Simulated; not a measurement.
Reaction: PH3 (SMILES P) → PH2 (SMILES [PH2], doublet) + H (doublet) (the H-P bond breaks)
Each species at its own B3LYP-D3(BJ)/def2-TZVP minimum.

Quantity: bond dissociation energy (enthalpy at 298 K, B3LYP-D3(BJ) rigid-rotor harmonic-oscillator terms), in kJ/mol. UHF or UKS for unpaired electrons; spin-orbit terms are left out. CBS(X,Y): correlation extrapolated as X^-3, Hartree-Fock from the larger set (Q,5: extrapolated as (X+1)exp(-9√X)). A bracket is a step between two methods taken in the basis named. The functionals are non-relativistic, so their misses hold any scalar relativity. Double hybrids freeze cores in their MP2 part. '+ core + X2C': CCSD(T) terms for core correlation (cc-pwCVTZ, 1s frozen past Ne) and scalar relativity (cc-pVTZ-DK). Where a partner has so few electrons that a lower coupled-cluster level is exact, that level stands in.

CCSD(T)/CBS(cc-pV(Q+d)Z,cc-pV(5+d)Z) + [CCSDT(Q) - CCSD(T)]/cc-pV(Q+d)Z + [CCSDTQ - CCSDT(Q)]/cc-pV(D+d)Z + core + X2C gives 345.0 kJ/mol.

### Question
What does PBE/def2-TZVPD give here, and how do the other levels compare?

### Answer
PBE gives 332.7 kJ/mol, 12.3 kJ/mol below it. Differences of the others: r2SCAN/def2-TZVPD -14.2; B3LYP/def2-TZVPD -6.6; wB97M-V/def2-TZVPD 1.4; B2PLYP/def2-TZVPD -10.2; CCSD(T)/CBS(cc-pV(Q+d)Z,cc-pV(5+d)Z) + core + X2C 0.0 kJ/mol. Nearer than PBE: B3LYP/def2-TZVPD, wB97M-V/def2-TZVPD, B2PLYP/def2-TZVPD, CCSD(T)/CBS(cc-pV(Q+d)Z,cc-pV(5+d)Z) + core + X2C.
